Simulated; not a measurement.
## One elementary step

Start structure (SiH₄O₂, closed shell), relaxed at PBE0-D4/def2-TZVP:

Si1  (-0.108, 0.099, 0.388)
O2  (0.229, 1.087, -0.882)
O3  (0.862, -1.219, 0.388)
H4  (0.861, -1.781, -0.388)
H5  (-1.547, -0.280, 0.296)
H6  (0.198, 0.778, 1.663)
H7  (-0.494, 1.317, -1.466)
(Å)

The step: SiH₄O₂ ([OH][SiH2][OH]) → SiH₂O ([O][SiH2]) + H₂O (still joined by a long Si–O bond); bonds formed: O2–H4; bonds broken: O3–H4; bonds weakened to dative contacts: Si1–O2. Basis: def2-TZVPP and def2-QZVPP; cores frozen in the correlated methods. Extrapolation: Hartree–Fock as exp(−7.88 √X), correlation as X^−2.97. Energies below are by CCSD(T) at an estimated basis limit (MP2 extrapolated from triple and quadruple zeta, plus CCSD(T) − MP2 in triple zeta).

(1) What are the electronic barrier and the energy of the step, from the start structure to the end structure? (To be estimated.)

The T1 diagnostic stays at or below 0.017.

## Answers

(1) The calculation gives: Barrier 222.7 kJ/mol; step energy 213.0 kJ/mol (uphill); reverse barrier, their difference, 9.6 kJ/mol. Barrier and step energy count from the start structure, the reverse barrier from the end structure.

The saddle point: One imaginary mode of 553i cm⁻¹.
```tsv
pair	start (Å)	saddle (Å)	end (Å)
O2–H4	2.98	1.07	0.98
Si1–O2	1.64	1.87	1.96
O3–H4	0.96	1.58	2.17
```

Zero-point energy (harmonic, PBE0-D4): ZPE is 118.2 kJ/mol at the start and 113.0 kJ/mol at the saddle, so the barrier goes from 222.7 to 217.4 kJ/mol.

Labels in which every atom is bracketed show which atoms are joined, not bond orders.

For scale, one of the runs: CCSD(T)/def2-TZVPP, 160 basis functions, launched by `dft run in.yaml --threads 2 --pin off --events-out ev --progress --plain --max-ram 4352MiB`. Hardware: 2 CPU threads of an Arm Neoverse V1, shared host. Wall time 22 s; peak host memory 1.2 GiB.
